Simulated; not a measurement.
**One shape, several levels: C2F3N (SMILES N#CC(F)(F)F)**

Aim: a comparison of 6 runs (HF/3-21G, B3LYP/6-31G*, PBE-QIDH/cc-pVDZ, PBE/cc-pVDZ, RPA@PBE0/cc-pVDZ, MP2/cc-pVDZ) of C2F3N. 

The calculation is run with an electronic-structure code.

51 further runs of the same task are left out: 12 that didn't finish, 39 set aside as unsound or not needed.

### Step 1. Starting point

C2F3N has 6 atoms, charge 0, and is taken as a singlet. As SMILES, `N#CC(F)(F)F`. The C3–F5 distance was set to 2.387 Å, away from the relaxed value. At this shape a bond of the SMILES string is far longer than usual.

Bond lengths: N1–C2 1.146 Å, C2–C3 1.481 Å, C3–F4 1.326 Å, C3–F6 1.326 Å. Angles: N1–C2–C3 180.0°, C2–C3–F4 110.1°, C2–C3–F6 110.1°, F4–C3–F6 108.8°.

### Step 2. A single-point energy at HF/3-21G (run 1)

Contents of job.yaml:

```yaml
crystal:
  periodic: [false, false, false]
  atoms:
    - {symbol: N, position_ang: [0.391786, -2.170216, 1.608934]}
    - {symbol: C, position_ang: [-0.144114, -1.275716, 1.133234]}
    - {symbol: C, position_ang: [-0.836714, -0.119516, 0.518234]}
    - {symbol: F, position_ang: [-1.946314, -0.520916, -0.086866]}
    - {symbol: F, position_ang: [0.581500, 0.927000, -1.091500]}
    - {symbol: F, position_ang: [-1.155514, 0.769684, 1.449034]}
basis:
  gaussian:
    orbitals: 3-21G.json
hamiltonian:
  xc: hf
accuracy: high
output: {orbitals: {seedname: orbitals}}
```

The basis set 3-21G is read from a file made from the Basis Set Exchange's data (not shown).

Launch:

```bash
dft run job.yaml --threads 1 --pin off --max-ram 3480MiB --events-out events.jsonl --progress --plain --runs-dir runs
```

Log:

```text
Warning: RAYON_NUM_THREADS=1 ignored (pool sized by the plan → 1); use --threads N
Functional definition: HF
  name "HF"
  exchange = exact_x
  correlation = 0
1145 factors; integrals over basis functions are off by at most 6.3e-9 eV
mean field evaluation 1: about -11578.8031 eV, gradient 6.2e1 eV
mean field evaluation 2: about -11579.1657 eV, gradient 6.2e1 eV
mean field evaluation 4: about -11589.3678 eV, gradient 9.6e0 eV
mean field evaluation 8: about -11589.6844 eV, gradient 1.0e0 eV
mean field evaluation 16: about -11589.7131 eV, gradient 2.9e-6 eV
mean field -11589.71311145 eV, -425.9141010560 hartree, gradient 5.9e-8 eV, S^2 0.000000; 0 other end points of the search recorded, 0 dependent functions left out
reference -11589.71311145 eV, -425.9141010560 hartree; 23, 23 occupied and 31, 31 virtual orbitals, 1145 factors
Total energy: -11589.71311145 eV, -425.9141010560 hartree
```

It took 1 s on 1 thread of Arm Neoverse N1, shared host; peak memory 0.11 GiB.

### Step 3. A single-point energy at B3LYP/6-31G(d) (spherical functions) (run 2)

Contents of molecule.yaml:

```yaml
crystal:
  periodic: [false, false, false]
  atoms:
    - {symbol: N, position_ang: [0.391786, -2.170216, 1.608934]}
    - {symbol: C, position_ang: [-0.144114, -1.275716, 1.133234]}
    - {symbol: C, position_ang: [-0.836714, -0.119516, 0.518234]}
    - {symbol: F, position_ang: [-1.946314, -0.520916, -0.086866]}
    - {symbol: F, position_ang: [0.581500, 0.927000, -1.091500]}
    - {symbol: F, position_ang: [-1.155514, 0.769684, 1.449034]}
basis:
  gaussian:
    orbitals: 6-31G_st_-spherical.json
hamiltonian:
  xc: {name: B3LYP}
accuracy: high
output: {orbitals: {seedname: orbitals}}
```

The basis set 6-31G* is read from a file made from the Basis Set Exchange's data (not shown).

Launch:

```bash
dft run molecule.yaml --threads 1 --pin off --max-ram 3480MiB --events-out events.jsonl --progress --plain --runs-dir runs
```

Log:

```text
Warning: RAYON_NUM_THREADS=1 ignored (pool sized by the plan → 1); use --threads N
Functional definition: B3LYP
  name "B3LYP"
  parameter a0 = 0.2
  parameter ax = 0.72
  parameter ac = 0.81
  exchange = (1 - a0 - ax)*slater_x + ax*b88_x + a0*exact_x
  correlation = (1 - ac)*vwn_rpa_c + ac*lyp_c
1797 factors; integrals over basis functions are off by at most 3.9e-9 eV
mean field evaluation 1: about -11696.5427 eV, gradient 7.1e1 eV
mean field evaluation 2: about -11298.8419 eV, gradient 2.8e2 eV
mean field evaluation 4: about -11698.4802 eV, gradient 6.7e1 eV
mean field evaluation 8: about -11708.1302 eV, gradient 3.5e-1 eV
mean field evaluation 16: about -11708.3083 eV, gradient 3.7e-3 eV
mean field -11708.30833455 eV, -430.2723951185 hartree, gradient 4.5e-9 eV, S^2 0.000000; 0 other end points of the search recorded, 0 dependent functions left out
reference -11708.30835897 eV, -430.2723960156 hartree; 23, 23 occupied and 61, 61 virtual orbitals, 1797 factors
Total energy: -11708.30835897 eV, -430.2723960156 hartree
```

Wall time 11 s (1 thread of Arm Neoverse N1, shared host); peak memory 0.26 GiB.

Runs 3 to 5 aren't shown in full; the table further down has their settings and results.

### Step 4. The energy at MP2/cc-pVDZ (run 6)

Contents of job.yaml:

```yaml
crystal:
  periodic: [false, false, false]
  atoms:
    - symbol: N
      position_ang: [0.391786, -2.170216, 1.608934]
    - symbol: C
      position_ang: [-0.144114, -1.275716, 1.133234]
    - symbol: C
      position_ang: [-0.836714, -0.119516, 0.518234]
    - symbol: F
      position_ang: [-1.946314, -0.520916, -0.086866]
    - symbol: F
      position_ang: [0.581500, 0.927000, -1.091500]
    - symbol: F
      position_ang: [-1.155514, 0.769684, 1.449034]
basis:
  gaussian:
    orbitals: cc-pVDZ
correlation:
  method: mp2
  frozen_orbitals: {C: 1, F: 1, "N": 1}
accuracy: high
```

Launch:

```bash
dft run job.yaml --threads 1 --pin off --max-ram 3480MiB --events-out events.jsonl --progress --plain --runs-dir runs
```

Log, cut to the lines that bear on the results:

```text
Warning: RAYON_NUM_THREADS=1 ignored (pool sized by the plan → 1); use --threads N
[... 2 set-up lines as earlier in the session ...]
[...]
1772 factors; integrals over basis functions are off by at most 2.8e-9 eV
[...]
mean field -11653.95728715 eV, -428.2750309670 hartree, gradient 2.5e-8 eV, S^2 0.000000; 0 other end points of the search recorded, 0 dependent functions left out; unrestricted orbitals would lower it
[...]
unrestricted determinant -11656.71271512 eV, -428.3762910770 hartree, S^2 0.9921
6 core orbitals not correlated: weight in the atoms' cores, before any rotation towards them, 1.000 or more for the frozen orbitals, at most 0.000 for the correlated occupied ones
reference -11653.95728715 eV, -428.2750309670 hartree; 17, 17 occupied and 61, 61 virtual orbitals, 1772 factors
second order -27.67232340 eV of doubles, -0.00000000 eV of singles
Total energy: -11681.62961055 eV, -429.2919700948 hartree
```

Run time: 8.7 s. Hardware: 1 thread of Arm Neoverse N1, shared host; peak memory 0.25 GiB.

### Step 5. All runs side by side

| run | level | frozen core orbitals | energy (Eh) | HOMO energy (eV) | LUMO energy (eV) | HOMO–LUMO gap (eV) | wall time |
| --- | --- | --- | --- | --- | --- | --- | --- |
| 1 | HF/3-21G | – | -425.914101 | -12.18 | -1.94 | 10.24 | 1 s |
| 2 | B3LYP/6-31G* (spherical functions) | – | -430.272396 | -8.91 | -5.62 | 3.29 | 11 s |
| 3 | PBE-QIDH/cc-pVDZ | 6 | -429.713143 | -11.83 | -4.03 | 7.80 | 17 s |
| 4 | PBE/cc-pVDZ | – | -429.906664 | -7.00 | -6.12 | 0.89 | 8.4 s |
| 5 | RPA@PBE0/cc-pVDZ | 6 | -429.585230 | – | – | – | 23 s |
| 6 | MP2/cc-pVDZ | 6 | -429.291970 | – | – | – | 8.7 s |

### Step 6. What came out

```
                                          quantity          value
                               run 6: total energy  -429.29197 Eh
run 6: correlation energy (6 core orbitals frozen)    -1016.9 mEh
```

In words: Over runs 1, 2, 3, 4 the HOMO–LUMO gap runs from 0.89 eV (PBE/cc-pVDZ) to 10.24 eV (HF/3-21G). The two ends differ in method and basis. Totals of different functionals can't be ranked against each other. In runs 3, 5, 6 the log says that unrestricted orbitals would lower the reference, so the values rest on an unstable closed-shell determinant (other closed-shell runs at this shape may share the fault). In runs 1, 2, 3, 4, 5, 6 a closed-shell determinant meets a far-stretched bond, which it describes badly. All runs together took 69 s, the longest 23 s.
